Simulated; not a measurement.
System: CH₄, charge 1, doublet. CH4+ (parent SMILES C, doublet).
B3LYP-D3(BJ)/def2-TZVP minimum from the program:
```
C
H 1 1.1207
H 1 1.1207 2 140.95
H 1 1.1207 2 96.41 3 108.48
H 1 1.1207 2 96.41 4 143.04
```
Charge +1, spin multiplicity 2.

Total energies in aug-cc-pVTZ, 7 correlated electrons, 1 frozen orbitals. Open shells are spin-unrestricted; no spin-orbit coupling. Cores are frozen in correlated methods. No relativity. The spin of CH4+ (parent SMILES C, doublet) was assumed, and the state is the lowest solution found for it.

```json
[
 {"method": "HF", "program": "unnamed code", "energy (Eh)": "-39.77436", "minus CCSDT(Q) (mEh)": "194.07"},
 {"method": "MP2", "program": "unnamed code", "energy (Eh)": "-39.94082", "minus CCSDT(Q) (mEh)": "27.60"},
 {"method": "CCSD", "program": "unnamed code", "energy (Eh)": "-39.96223", "minus CCSDT(Q) (mEh)": "6.20"},
 {"method": "CCSD(T)", "program": "unnamed code", "energy (Eh)": "-39.96770", "minus CCSDT(Q) (mEh)": "0.73"},
 {"method": "CCSDT(Q)", "program": "unnamed code", "energy (Eh)": "-39.96843", "minus CCSDT(Q) (mEh)": "0.00"}
]
```

Rough core times of the program's runs on a shared machine: CCSD(T) under 20 s, CCSDT(Q) 30 min.
